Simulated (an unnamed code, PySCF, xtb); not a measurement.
Breaking the C2–S3 bond in COS (SMILES O=C=S) (multiplicity 1 held, fragments rigid). Energies count from the point at 1.562 Å.
Geometry at that point (charge 0, multiplicity 1):
```xyz
3

O      0.000     0.000    -1.680
C      0.000     0.000    -0.525
S      0.000     0.000     1.037
```

Restricted levels (R-, RO-) in cc, def2 and unpolarised 6-31G sets keep to the state of the molecule at rest. Unrestricted levels (U-) break spin symmetry where that is lower. Active spaces are followed from a long bond inwards. Levels need not reach the same state.

Cores are frozen in the correlated methods. Rows in 3-21G carry no dispersion term and start afresh at each structure.

The values were computed with the unnamed code (Gaussian basis) for Hartree–Fock, density functionals and correlated methods; PySCF for 3-21G rows; xtb for the GFN methods.  The GFN methods have no spin term and hold the electronic entropy of 300 K.

| level | energy at R = 4.999 Å (kcal/mol) |
|---|---|
| GFN2-xTB | 115.53 |
| R-HF/3-21G | 62.81 |
| U-HF/cc-pV(T+d)Z | 46.39 |
| U-PBE/cc-pV(T+d)Z | 100.01 |
| U-r2SCAN/cc-pV(T+d)Z | 95.89 |
| U-B3LYP/cc-pV(T+d)Z | 86.98 |
| R-wB97X-V/cc-pV(T+d)Z | 114.57 |
| R-SCS-MP2/cc-pV(T+d)Z | 110.93 |
| FIC-MRCISD+Q on CASSCF(6,5)/cc-pV(T+d)Z | … |

Q: What belongs in the gaps?

A: 
- FIC-MRCISD+Q on CASSCF(6,5)/cc-pV(T+d)Z, energy at R = 4.999 Å (kcal/mol): 103.32

Doubts at one or more of the structures used: a restricted determinant that unrestricted orbitals would lower (R-HF/3-21G, R-wB97X-V/cc-pV(T+d)Z, R-SCS-MP2/cc-pV(T+d)Z); a spin-contaminated determinant (U-HF/cc-pV(T+d)Z, U-PBE/cc-pV(T+d)Z, U-r2SCAN/cc-pV(T+d)Z, U-B3LYP/cc-pV(T+d)Z).

The unnamed code is an electronic-structure program.
